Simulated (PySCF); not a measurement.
Molecule: ethyl vinyl ether, C4H8O.

Atom-mapped SMILES (the numbers label the heavy atoms): `[CH2:1]=[CH:2][O:3][CH2:4][CH3:5]`. Each H is labelled by its parent atom. Ha(C1) is cis to O3; Hb(C1) is trans to O3.

Geometry PBE0-D3(BJ)/def2-SVP throughout; GIAO in PySCF, gas phase, one conformer, non-relativistic; equivalent atoms averaged; basis pcSseg-2.

(1) How do the shifts δ (against TMS, H2O at the same level) depend on the functional? (a selection of nuclei; ppm; last column core-seconds on shared hosts with different chips, so compare them loosely)

(2) Which nucleus among those listed moves most, in ppm?

Results:

(1) 
```csv
functional,kind,C2,C4,C5,O3,H(C2),Ha(C1),Hb(C1),H(C4),H(C5),core-s
HF,Hartree–Fock,163.1,58.9,17.4,96.5,6.74,4.13,4.05,3.29,1.31,13
LDA,LDA,167.1,67.7,14.9,171.9,6.98,4.06,4.10,3.74,1.26,31
PBE,GGA,161.6,67.0,16.4,164.5,6.91,3.99,3.99,3.67,1.27,40
BLYP,GGA,162.3,68.0,17.2,165.9,6.89,3.94,3.92,3.68,1.31,39
BP86,GGA,161.3,66.9,16.5,160.6,6.89,3.99,3.97,3.67,1.27,37
OPBE,GGA,155.4,65.1,16.5,155.4,6.87,4.02,4.02,3.64,1.23,40
KT2,GGA,154.3,65.1,16.2,154.1,6.85,3.93,3.86,3.66,1.26,38
KT3,GGA,152.1,65.0,16.9,152.4,6.80,3.91,3.85,3.63,1.27,39
B97-D,GGA,157.2,66.5,17.1,154.8,6.84,3.95,3.92,3.67,1.30,38
B3LYP,global hybrid,164.3,66.2,17.1,149.8,6.85,4.01,3.99,3.57,1.31,29
PBE0,global hybrid,163.8,64.8,16.5,144.7,6.87,4.07,4.07,3.54,1.27,24
mPW1PW91,global hybrid,163.9,64.9,16.6,143.2,6.84,4.06,4.06,3.54,1.27,24
WP04,global hybrid,162.5,67.5,17.9,137.3,6.50,3.90,3.91,3.48,1.27,37
B97-2,global hybrid,160.5,64.7,16.9,141.8,6.82,4.03,4.01,3.55,1.28,37
BHandHLYP,global hybrid,165.4,63.5,17.1,128.6,6.81,4.08,4.05,3.45,1.31,37
CAM-B3LYP,range-separated hybrid,167.6,65.6,16.8,140.9,6.89,4.08,4.06,3.55,1.33,50
wB97X-D,range-separated hybrid,165.4,65.0,16.7,135.8,6.84,4.09,4.08,3.51,1.28,48
LC-wPBE,range-separated hybrid,170.1,64.6,16.5,128.3,6.87,4.16,4.18,3.49,1.29,62
```

(2) O3 (ether oxygen): from 96.5 ppm with HF to 171.9 ppm with LDA. The smallest spread is 0.09 ppm, at H(C5). Proton shifts span only some 12 ppm, so a few tenths of a ppm matter as much there as several ppm in carbon.
